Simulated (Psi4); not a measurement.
# C2HCl2F (SMILES FC=C(Cl)Cl) at HSE06/6-31G(d) (spherical functions)

Aim: the vertical singlet–triplet gap of C2HCl2F at HSE06/6-31G* (spherical functions), from 2 runs. 

Program for the calculation: Psi4 1.11.

1 further run of the same task is left out (set aside as unsound or not needed).

### 1 The molecule

C2HCl2F: 6 atoms, total charge 0, spin state singlet. SMILES: `FC=C(Cl)Cl`. Geometry: relaxed at PBE0-D4/def2-TZVP.

Bond lengths: F1–C2 1.325 Å, C2–C3 1.326 Å, C3–Cl4 1.703 Å, C3–Cl5 1.711 Å, C2–H6 1.082 Å. Angles: F1–C2–C3 121.8°, C2–C3–Cl4 122.7°, C2–C3–Cl5 120.2°, Cl4–C3–Cl5 117.2°, F1–C2–H6 114.8°, C3–C2–H6 123.4°.

### 2 Energy and forces at HSE06/6-31G(d) (spherical functions)

Contents of input.json:

```json
{
 "schema_name": "qcschema_input",
 "schema_version": 1,
 "molecule": {
  "schema_name": "qcschema_molecule",
  "schema_version": 2,
  "symbols": ["F", "C", "C", "Cl", "Cl", "H"],
  "geometry": [0.6989341, -2.74679251, 1.92103889, 0.63337951, -0.34716159, 1.20768617, -0.47146777, 0.36658797, -0.92589021, -1.89482839, -1.71430285, -2.92733695, -0.50948906, 3.48709272, -1.77037102, 1.5435094, 0.95459515, 2.49485422],
  "molecular_charge": 0,
  "molecular_multiplicity": 1,
  "fix_symmetry": "c1",
  "fix_com": true,
  "fix_orientation": true
 },
 "driver": "gradient",
 "model": {
  "method": "hse06",
  "basis": "6-31G*"
 },
 "keywords": {
  "puream": true,
  "e_convergence": 1e-09,
  "d_convergence": 1e-08,
  "scf_type": "pk",
  "dft_radial_points": 99,
  "dft_spherical_points": 590,
  "scf_properties": ["MULLIKEN_CHARGES", "DIPOLE", "MAYER_INDICES"]
 }
}
```

Started as:

```
psi4 --qcschema input.json -n 1 --memory 2200MB
```

stdout:

```text
[...]
  Running in c1 symmetry.
[...]
  Nuclear repulsion =  265.257491659886568
[...]
  Multiplicity = 1
[...]
  Nalpha       = 28
  Nbeta        = 28
[...]
    Number of basis functions: 80
[...]
   @RKS iter   1: -1096.46337662394535    5.24696e-02   4.51841e-03 DIIS/ADIIS
[...]
   @RKS iter  11: -1096.53224361394450    2.95586e-12   5.64255e-09 DIIS
[...]
  @RKS Final Energy: -1096.53224361394450
   => Energetics <=
    Nuclear Repulsion Energy =            265.2574916598865684
    One-Electron Energy =               -2040.6372290481731397
    Two-Electron Energy =                 738.5209655638541335
    DFT Exchange-Correlation Energy =     -59.6734717895118720
    Empirical Dispersion Energy =           0.0000000000000000
    VV10 Nonlocal Energy =                  0.0000000000000000
    Total Energy =                      -1096.5322436139445017
[...]
 Multipole Moments:
 ------------------------------------------------------------------------------------
     Multipole            Electronic (a.u.)      Nuclear  (a.u.)        Total (a.u.)
 ------------------------------------------------------------------------------------
 L = 1.  Multiply by 2.5417464519 to convert [e a0] to [Debye]
 Dipole X            :         32.3067000          -32.0680099            0.2386901
 Dipole Y            :         -6.2341490            6.4874486            0.2532997
 Dipole Z            :         58.7455698          -58.3860555            0.3595143
 Magnitude           :                                                    0.5003841
[...]
  Mulliken Charges: (a.u.)
   Center  Symbol    Alpha    Beta     Spin     Total
       1     F     4.63413  4.63413  0.00000 -0.26827
       2     C     2.88355  2.88355  0.00000  0.23290
       3     C     3.16259  3.16259  0.00000 -0.32519
       4    CL     8.45660  8.45660  0.00000  0.08680
       5    CL     8.46421  8.46421  0.00000  0.07158
       6     H     0.39891  0.39891  0.00000  0.20219
   Total alpha = 28.00000, Total beta = 28.00000, Total charge = -0.00000
  Mayer Bond Indices:
[...]
  -Total Gradient:
     Atom            X                  Y                   Z
    ------   -----------------  -----------------  -----------------
       1       -0.000208206593     0.002597737147    -0.001020746745
       2       -0.002366380814     0.001859463760    -0.004649115145
       3        0.000658303675    -0.001486669383     0.001535376687
       4        0.002478726704     0.004510974032     0.003267225314
       5        0.000140159658    -0.006636532947     0.001897356777
       6       -0.000709035625    -0.000866160325    -0.001036243898
[...]
```

The result, in JSON:

```text
{
 "driver": "gradient",
 "model": {
  "method": "hse06",
  "basis": "6-31G*"
 },
 "success": true,
 "return_result": [-0.00020820659335806999, 0.0025977371472865607, -0.0010207467447125584, -0.002366380813589558, 0.0018594637604514921, -0.004649115145018826, 0.0006583036751015431, -0.001486669383071064, 0.001535376686740808, 0.002478726704479489, 0.004510974031790668, 0.0032672253142142504, 0.0001401596582357419, -0.00663653294679889, 0.0018973567772356467, -0.0007090356245564311, -0.000866160325050741, -0.001036243898100031],
 "properties": {
  "calcinfo_nbasis": 80,
  "calcinfo_nmo": 80,
  "calcinfo_nalpha": 28,
  "calcinfo_nbeta": 28,
  "calcinfo_natom": 6,
  "nuclear_repulsion_energy": 265.25749165988657,
  "return_energy": -1096.5322436139445,
  "return_gradient": [-0.00020820659335806999, 0.0025977371472865607, -0.0010207467447125584, -0.002366380813589558, 0.0018594637604514921, -0.004649115145018826, 0.0006583036751015431, -0.001486669383071064, 0.001535376686740808, 0.002478726704479489, 0.004510974031790668, 0.0032672253142142504, 0.0001401596582357419, -0.00663653294679889, 0.0018973567772356467, -0.0007090356245564311, -0.000866160325050741, -0.001036243898100031],
  "scf_one_electron_energy": -2040.6372290481731,
  "scf_two_electron_energy": 738.5209655638541,
  "scf_xc_energy": -59.67347178951187,
  "scf_dipole_moment": [0.23869011531945006, 0.2532996744268283, 0.35951426841577216],
  "scf_total_energy": -1096.5322436139445,
  "scf_total_gradient": [-0.00020820659335806999, 0.0025977371472865607, -0.0010207467447125584, -0.002366380813589558, 0.0018594637604514921, -0.004649115145018826, 0.0006583036751015431, -0.001486669383071064, 0.001535376686740808, 0.002478726704479489, 0.004510974031790668, 0.0032672253142142504, 0.0001401596582357419, -0.00663653294679889, 0.0018973567772356467, -0.0007090356245564311, -0.000866160325050741, -0.001036243898100031],
  "scf_iterations": 11
 }
}
```

Run time: 28 s. Hardware: 1 thread of Intel Xeon 6975P-C (Granite Rapids), shared host; peak memory 0.95 GiB.

### 3 The triplet

Contents of calc.in:

```
memory 2200 MB

molecule {
  0 3
  F      0.369860    -1.453540     1.016570
  C      0.335170    -0.183710     0.639080
  C     -0.249490     0.193990    -0.489960
  Cl    -1.002700    -0.907170    -1.549080
  Cl    -0.269610     1.845290    -0.936840
  H      0.816790     0.505150     1.320220
  symmetry c1
}

set reference uks
set puream true
set e_convergence 1e-09
set d_convergence 1e-08
set scf_type pk
set dft_radial_points 99
set dft_spherical_points 590
set maxiter 100

e, wfn = gradient('hse06/6-31G*', return_wfn=True)
oeprop(wfn, 'QUADRUPOLE', 'MAYER_INDICES', 'MULLIKEN_CHARGES', title='HSE06')
```

Started as:

```
psi4 calc.in calc.out -n 1
```

calc.out, shortened:

```text
[...]
  Running in c1 symmetry.
[...]
  Nuclear repulsion =  265.257491662507050
[...]
  Multiplicity = 3
[...]
  Nalpha       = 29
  Nbeta        = 27
[...]
    Number of basis functions: 80
[...]
   @UKS iter   1: -1096.26324169141571    2.52605e-01   5.63043e-03 DIIS/ADIIS
[...]
   @UKS iter  14: -1096.38505771375935   -2.27374e-12   3.37474e-09 DIIS
[...]
   @S^2 Observed:                2.008432051E+00
[...]
  @UKS Final Energy: -1096.38505771375935
   => Energetics <=
    Nuclear Repulsion Energy =            265.2574916625070500
    One-Electron Energy =               -2040.3556370765811607
    Two-Electron Energy =                 738.4186415856412395
    DFT Exchange-Correlation Energy =     -59.7055538853263954
    Empirical Dispersion Energy =           0.0000000000000000
    VV10 Nonlocal Energy =                  0.0000000000000000
    Total Energy =                      -1096.3850577137595792
[...]
  -Total Gradient:
     Atom            X                  Y                   Z
    ------   -----------------  -----------------  -----------------
       1        0.004099759101     0.009873757487     0.004812041945
       2       -0.092938940255     0.033135320702    -0.172786169409
       3        0.094392850275    -0.051710913006     0.179977584670
       4       -0.003092884737    -0.000771013701    -0.005289119908
       5       -0.002743981998     0.008146938542    -0.006879361415
       6        0.000276126463     0.001307454210     0.000157084999
[...]
 Multipole Moments:
 ------------------------------------------------------------------------------------
     Multipole            Electronic (a.u.)      Nuclear  (a.u.)        Total (a.u.)
 ------------------------------------------------------------------------------------
 L = 1.  Multiply by 2.5417464519 to convert [e a0] to [Debye]
[...]
  Mulliken Charges: (a.u.)
   Center  Symbol    Alpha    Beta     Spin     Total
       1     F     4.67335  4.58058  0.09277 -0.25393
       2     C     3.40384  2.43235  0.97148  0.16381
       3     C     3.56778  2.74723  0.82055 -0.31501
       4    CL     8.49080  8.39796  0.09284  0.11124
       5    CL     8.49265  8.40612  0.08653  0.10123
       6     H     0.37158  0.43575 -0.06417  0.19267
   Total alpha = 29.00000, Total beta = 27.00000, Total charge = -0.00000
  Mayer Bond Indices:
[...]
```

Run time: 32 s. Hardware: 1 thread of Intel Xeon 6975P-C (Granite Rapids), shared host; peak memory 0.95 GiB.

### 4 What came out

Level: HSE06/6-31G* (spherical functions).

| quantity | value |
| --- | --- |
| singlet: total energy | -1096.53224 Eh |
| singlet: dipole moment | 1.27 D |
| singlet: HOMO energy | -6.84 eV |
| singlet: LUMO energy | -0.44 eV |
| singlet: HOMO–LUMO gap | 6.40 eV |
| singlet: largest force on an atom | 0.355 eV/Å |
| triplet: total energy | -1096.38506 Eh |
| triplet: dipole moment | 0.88 D |
| triplet: HOMO energy (highest over α and β) | -2.91 eV |
| triplet: ⟨S²⟩ | 2.008 |
| triplet: largest force on an atom | 10.783 eV/Å |
| vertical energy of the triplet above the singlet | 4.005 eV |

What this shows: At this shape the triplet lies 4.01 eV (92 kcal/mol) above the singlet. The largest force (singlet) is 0.36 eV/Å: the shape isn't a stationary point for this species at this level.
